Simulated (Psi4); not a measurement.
# S2O (Disulfur monoxide): levels of theory compared

We compute a comparison of 3 runs (HF/3-21G, B3LYP/6-31G*, ACPF/6-31G*) of S2O (Disulfur monoxide). 

The calculation is run with Psi4 1.11.

2 further runs of the same task are left out: 2 set aside as unsound or not needed.

## 1. The system as given

The species is S2O (3 atoms), meant as a singlet with charge 0. As SMILES, `O=S=S`. Geometry: relaxed at GFN2-xTB.

Bond lengths: O1–S2 1.448 Å, S2–S3 1.909 Å. Angles: O1–S2–S3 114.6°.

## 2. Energy and gradient at HF/3-21G (run 1)

run.py reads:

```python
import psi4

psi4.set_memory(1600000000)
psi4.set_num_threads(1)
psi4.core.set_output_file('psi4.out', False)

molecule = psi4.geometry("""
O      0.81517116     2.25920538     0.91296449
S      1.05724507    -0.39771176     0.30103337
S     -1.87239734    -1.86149362    -1.21399786
units bohr
symmetry c1
""")

psi4.set_options({
    'basis': '3-21G',
    'puream': True,
    'e_convergence': 1e-09,
    'd_convergence': 1e-08,
    'scf_type': 'pk',
})

result, w = psi4.gradient("scf", return_wfn=True)
psi4.oeprop(w, "QUADRUPOLE", "LOWDIN_CHARGES", "WIBERG_LOWDIN_INDICES")
print('gradient / Eh bohr^-1')
print(result.np.round(6))
print(f'energy = {w.energy():.10f} Eh')
for k, v in sorted(psi4.core.scalar_variables().items()):
    print(f'{k:45s} {v:18.10f}')
```

On the command line:

```
$ python run.py
```

psi4.out:

```text
[...]
  Running in c1 symmetry.
[...]
  Nuclear repulsion =  141.589657942115309
[...]
  Multiplicity = 1
[...]
  Nalpha       = 20
  Nbeta        = 20
[...]
    Number of basis functions: 35
[...]
   @RHF iter   1:  -865.27575793232313    6.77083e-02   1.24692e-02 ADIIS/DIIS
[...]
   @RHF iter  13:  -865.38884691617909   -2.16005e-12   5.83064e-09 DIIS
[...]
    Orbital Energies [Eh]
    ---------------------
    Doubly Occupied:
       1A    -91.517707     2A    -91.338045     3A    -20.537422
       4A     -9.121155     5A     -8.943380     6A     -6.795729
       7A     -6.789912     8A     -6.789719     9A     -6.618807
      10A     -6.613041    11A     -6.611521    12A     -1.489597
      13A     -1.114737    14A     -0.829558    15A     -0.659978
      16A     -0.630361    17A     -0.627936    18A     -0.454598
      19A     -0.402063    20A     -0.398736
[...]
  @RHF Final Energy:  -865.38884691617909
   => Energetics <=
    Nuclear Repulsion Energy =            141.5896579421153092
    One-Electron Energy =               -1477.3890060074718349
    Two-Electron Energy =                 470.4105011491774349
    Total Energy =                       -865.3888469161790908
[...]
  -Total Gradient:
     Atom            X                  Y                   Z
    ------   -----------------  -----------------  -----------------
       1       -0.000563417227    -0.143562019017     0.000000000000
       2       -0.068518932115     0.111037100976    -0.000000000000
       3        0.069082349346     0.032524918036     0.000000000000
[...]
```

On the terminal:

```text
gradient / Eh bohr^-1
[[-0.000563 -0.143562  0.      ]
 [-0.068519  0.111037 -0.      ]
 [ 0.069082  0.032525  0.      ]]
energy = -865.3888469162 Eh
CURRENT ENERGY                                   -865.3888469162
CURRENT REFERENCE ENERGY                         -865.3888469162
DD SOLVATION ENERGY                                 0.0000000000
HF KINETIC ENERGY                                 865.4398920440
HF POTENTIAL ENERGY                             -1730.8287389601
HF TOTAL ENERGY                                  -865.3888469162
HF VIRIAL RATIO                                     1.9999410183
NUCLEAR REPULSION ENERGY                          141.5896579421
ONE-ELECTRON ENERGY                             -1477.3890060075
PCM POLARIZATION ENERGY                             0.0000000000
PE ENERGY                                           0.0000000000
SCF ITERATION ENERGY                             -865.3888469162
SCF ITERATIONS                                     13.0000000000
SCF TOTAL ENERGY                                 -865.3888469162
TWO-ELECTRON ENERGY                               470.4105011492
```

Wall time 1.8 s (1 thread of AMD EPYC 7B13 (Zen 3), shared host); peak memory 0.18 GiB.

## 3. Energy and forces at B3LYP/6-31G(d) (Cartesian functions) (run 2)

job.py reads:

```python
import psi4

psi4.set_memory('1600 MB')
psi4.set_num_threads(1)
psi4.core.set_output_file('psi4.out', False)

molecule = psi4.geometry("""
0 1
O      0.81517116     2.25920538     0.91296449
S      1.05724507    -0.39771176     0.30103337
S     -1.87239734    -1.86149362    -1.21399786
units bohr
symmetry c1
no_reorient
no_com
""")

options = {'basis': '6-31G*', 'puream': False, 'e_convergence': 1e-09, 'd_convergence': 1e-08, 'scf_type': 'pk', 'dft_radial_points': 99, 'dft_spherical_points': 590}
psi4.set_options(options)

e, wfn = psi4.gradient("b3lyp", molecule=molecule, return_wfn=True)
psi4.oeprop(wfn, "DIPOLE", "LOWDIN_CHARGES", "MAYER_INDICES")
print('gradient / Eh bohr^-1')
print(e.np.round(6))
print(f'energy = {wfn.energy():.10f} Eh')
```

On the command line:

```
$ python job.py
```

psi4.out:

```text
[...]
  Running in c1 symmetry.
[...]
  Nuclear repulsion =  141.589657942115309
[...]
  Multiplicity = 1
[...]
  Nalpha       = 20
  Nbeta        = 20
[...]
    Number of basis functions: 53
[...]
   @RKS iter   1:  -871.38948405558972    1.58079e-01   1.19260e-02 DIIS/ADIIS
[...]
   @RKS iter  12:  -871.55312889927848   -5.11591e-12   4.50764e-09 DIIS
[...]
    Orbital Energies [Eh]
    ---------------------
    Doubly Occupied:
       1A    -89.047110     2A    -88.904278     3A    -19.202611
       4A     -8.096606     5A     -7.970380     6A     -6.059978
       7A     -6.058949     8A     -6.054422     9A     -5.934200
      10A     -5.931817    11A     -5.924914    12A     -1.105735
      13A     -0.825151    14A     -0.612910    15A     -0.467408
      16A     -0.464515    17A     -0.462743    18A     -0.311659
      19A     -0.311405    20A     -0.283253
[...]
  @RKS Final Energy:  -871.55312889927848
   => Energetics <=
    Nuclear Repulsion Energy =            141.5896579421153092
    One-Electron Energy =               -1483.8120957527723931
    Two-Electron Energy =                 518.9995893083507781
    DFT Exchange-Correlation Energy =     -48.3302803969722063
    Empirical Dispersion Energy =           0.0000000000000000
    VV10 Nonlocal Energy =                  0.0000000000000000
    Total Energy =                       -871.5531288992784766
[...]
  -Total Gradient:
     Atom            X                  Y                   Z
    ------   -----------------  -----------------  -----------------
       1       -0.003421979311    -0.045470928255    -0.013381810052
       2       -0.001920707800     0.035908007816     0.008789693627
       3        0.005349564425     0.009542313024     0.004589292893
[...]
```

Standard output:

```text
gradient / Eh bohr^-1
[[-0.003422 -0.045471 -0.013382]
 [-0.001921  0.035908  0.00879 ]
 [ 0.00535   0.009542  0.004589]]
energy = -871.5531288993 Eh
```

Wall time 7.2 s (1 thread of AMD EPYC 7B13 (Zen 3), shared host); peak memory 0.43 GiB.

## 4. A single-point energy at ACPF/6-31G(d) (Cartesian functions) (run 3)

calc.inp reads:

```
memory 1600 mb

molecule molecule1 {
  0 1
  O      0.431370     1.195520     0.483120
  S      0.559470    -0.210460     0.159300
  S     -0.990830    -0.985060    -0.642420
  no_reorient
  no_com
}

set basis 6-31G*
set reference rhf
set scf_type pk
set freeze_core true

energy("acpf")
```

On the command line:

```
$ psi4 -i calc.inp -o calc.out -n 1
```

calc.out:

```text
[...]
  Running in c1 symmetry.
[...]
  Nuclear repulsion =  141.589658025273081
[...]
  Multiplicity = 1
[...]
  Nalpha       = 20
  Nbeta        = 20
[...]
    Number of basis functions: 53
[...]
   @RHF iter   1:  -869.70386677035481   -1.21341e-01   8.69464e-03 DIIS/ADIIS
[...]
   @RHF iter  14:  -869.80510532671587   -1.47793e-12   2.78061e-09 DIIS
[...]
  @RHF Final Energy:  -869.80510532671587
   => Energetics <=
    Nuclear Repulsion Energy =            141.5896580252730814
    One-Electron Energy =               -1482.9758592761120326
    Two-Electron Energy =                 471.5810959241230194
    Total Energy =                       -869.8051053267158750
[...]
 Multipole Moments:
 ------------------------------------------------------------------------------------
     Multipole            Electronic (a.u.)      Nuclear  (a.u.)        Total (a.u.)
 ------------------------------------------------------------------------------------
 L = 1.  Multiply by 2.5417464519 to convert [e a0] to [Debye]
 Dipole X            :          7.0553694           -6.5210669            0.5343024
 Dipole Y            :         17.4621308          -18.0736430           -0.6115122
 Dipole Z            :          7.3469183           -7.3037159            0.0432024
 Magnitude           :                                                    0.8131991
[...]
      * SCS-MP2 total energy:                 -870.240893133988
[...]
      * MP2 total energy:                     -870.258795375890
[...]
```

Run time: 12 s. Hardware: 1 thread of AMD EPYC 7B13 (Zen 3), shared host; peak memory 0.23 GiB.

## 5. The series

| run | level | Cartesian functions | integration grid | energy (Eh) | dipole moment (D) | HOMO energy (eV) | LUMO energy (eV) | wall time |
| --- | --- | --- | --- | --- | --- | --- | --- | --- |
| 1 | HF/3-21G | no | – | -865.388847 | 2.26 | -10.85 | -1.23 | 1.8 s |
| 2 | B3LYP/6-31G* (Cartesian functions) | yes | 99 radial × 590 angular | -871.553129 | 1.56 | -7.71 | -4.14 | 7.2 s |
| 3 | ACPF/6-31G* (Cartesian functions) | yes | – | -870.280728 | – | -10.91 | -0.89 | 12 s |

## 6. What came out

| quantity | value |
| --- | --- |
| run 3: total energy | -870.28073 Eh |
| run 3: HOMO energy (Hartree–Fock orbitals) | -10.91 eV |
| run 3: LUMO energy (Hartree–Fock orbitals) | -0.89 eV |
| run 3: HOMO–LUMO gap (Hartree–Fock orbitals) | 10.02 eV |
| run 3: correlation energy (11 core orbitals frozen) | -475.6 mEh |

All runs together took 21 s, the longest 12 s.
